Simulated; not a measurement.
Results of PBEsol (PAW) for HgO (Pnma, No. 62).

Numerical settings: plane-wave cutoff 520 eV, 6×6×10 k mesh (along the axes of the cell as run), Fermi–Dirac smearing 0.01 eV, scalar-relativistic PAW data made under PBE.

Cell (relaxed at this level):

```cif
data_Hg4O4
_chemical_formula_sum 'Hg4 O4'
_space_group_name_H-M_alt 'P 1'
_space_group_IT_number 1
_cell_length_a 6.61387
_cell_length_b 5.55602
_cell_length_c 3.58065
_cell_angle_alpha 90.000
_cell_angle_beta 90.000
_cell_angle_gamma 90.000
loop_
_space_group_symop_operation_xyz
  'x, y, z'
loop_
_atom_site_label
_atom_site_type_symbol
_atom_site_fract_x
_atom_site_fract_y
_atom_site_fract_z
_atom_site_occupancy
Hg1 Hg 0.61496 0.75000 0.74716 1
Hg2 Hg 0.38504 0.25000 0.25284 1
Hg3 Hg 0.88504 0.25000 0.24716 1
Hg4 Hg 0.11496 0.75000 0.75284 1
O1 O 0.86345 0.75000 0.07708 1
O2 O 0.13655 0.25000 0.92292 1
O3 O 0.63655 0.25000 0.57708 1
O4 O 0.36345 0.75000 0.42292 1
```

Question: Predict the band gap and Γ–Γ gap.

Answer: 
band gap: 1.29 eV (on the SCF k mesh)
Γ–Γ gap: 2.08 eV

Note: the cell has widely spaced layers and the level no dispersion term, so their spacing and the moduli can rest on weak binding.

Spin–orbit coupling is not included.

The computed numbers hold no vibrational or temperature effects.
